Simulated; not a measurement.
## Telling isomers of BClH4Si apart by their spectra

These gas-phase data were calculated for one isomer of BClH4Si at PBE0-D3(BJ)/pcseg-1 (harmonic, unscaled wavenumbers; equilibrium rotational constants with average atomic masses):

```
rotational constants            : 29.12, 2.672, 2.519 GHz
all wavenumbers above 1500 cm⁻¹ : 2671, 2255, 2231, 2227
dipole moment                   : 0.46 D (PBE0/def2-TZVPD)
```

Candidates:

(1) `B[SiH2]Cl`, a singlet
(2) `[SiH3]BCl`, a singlet

Q: Which structure fits?

A: Candidate (2). 1 mode lies between 2350 and 2900 cm⁻¹, one for each B–H bond, while (1) has 2.

The same quantities for all candidates:

|  | rotational constants (GHz) | wavenumbers above 1500 cm⁻¹ | dipole (D) | E above the lowest, PBE0-D3(BJ)/pcseg-1 (kcal/mol) |
| --- | --- | --- | --- | --- |
| (1) | 16.95, 3.756, 3.189 | 2728, 2625, 2241, 2236 | 1.70 | 3.9 |
| (2) | 29.12, 2.672, 2.519 | 2671, 2255, 2231, 2227 | 0.46 | 0.0 |

Each candidate is one conformer. Programs: an electronic-structure code.

Timing: 6 timed runs behind this (inputs of 7 atoms) took 5.7 to 74 s of wall time each (median 50 s), on one thread of Arm Neoverse V1. The hosts were shared with other jobs. The program was a development build.
